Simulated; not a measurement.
in.yaml

```yaml
crystal:
  periodic: [false, false, false]
  atoms:
    - {symbol: Si, position_ang: [0.000000, 0.000000, 0.000000]}
    - {symbol: Li, position_ang: [0.000000, 0.000000, 3.380000]}
basis:
  gaussian: {orbitals: aug-cc-pVDZ}
magnetization: {spin_polarized: true, initial_magnetization: 1}
correlation: {method: ccsdt, electrons: outside_noble_gas, diis_vectors: 2}
```

```sh
$ dft run in.yaml --threads 1 --pin off --events-out ev --progress --plain --max-ram 2393MiB
```

(1) Roughly how long does this take on 1 thread of Arm Neoverse V1, shared host, and how much host memory?

```
840 factors; integrals over basis functions are off by at most 1.9e-7 eV
mean field evaluation 1: about -8061.7599 eV, gradient 3.3e0 eV
mean field evaluation 2: about -8061.7614 eV, gradient 3.3e0 eV
mean field evaluation 4: about -8062.0561 eV, gradient 6.9e-1 eV
mean field evaluation 8: about -8061.9798 eV, gradient 1.3e-1 eV
mean field evaluation 16: about -8062.4164 eV, gradient 3.3e-1 eV
mean field evaluation 32: about -8062.3654 eV, gradient 1.4e0 eV
mean field evaluation 64: about -8062.0571 eV, gradient 5.2e-1 eV
mean field evaluation 96: about -8062.3981 eV, gradient 4.3e-1 eV
mean field evaluation 128: about -8062.4602 eV, gradient 2.0e-5 eV
mean field evaluation 160: about -8062.2710 eV, gradient 8.8e-1 eV
...
cycle  27  -2.64903989 eV  change   -5.8e-8 eV  update   4.6e-7
cycle  28  -2.64904006 eV  change   -1.7e-7 eV  update   4.4e-7
cycle  29  -2.64904026 eV  change   -2.0e-7 eV  update   4.3e-7
cycle  30  -2.64904043 eV  change   -1.7e-7 eV  update   3.9e-7
cycle  31  -2.64904073 eV  change   -3.0e-7 eV  update   3.7e-7
cycle  32  -2.64904104 eV  change   -3.1e-7 eV  update   3.5e-7
cycle  33  -2.64904129 eV  change   -2.5e-7 eV  update   3.3e-7
cycle  34  -2.64904159 eV  change   -3.0e-7 eV  update   3.1e-7
cycle  35  -2.64904189 eV  change   -3.1e-7 eV  update   2.9e-7
cycle  36  -2.64904206 eV  change   -1.7e-7 eV  update   2.7e-7
WARN: the results are in doubt because among natural orbitals full CI differs from the method by +0.334 eV
Total energy: -8064.96993031 eV, -296.3821783059 hartree
In doubt: among natural orbitals full CI differs from the method by +0.334 eV
```

Results:

(1) 85 s wall and 0.2 GiB.
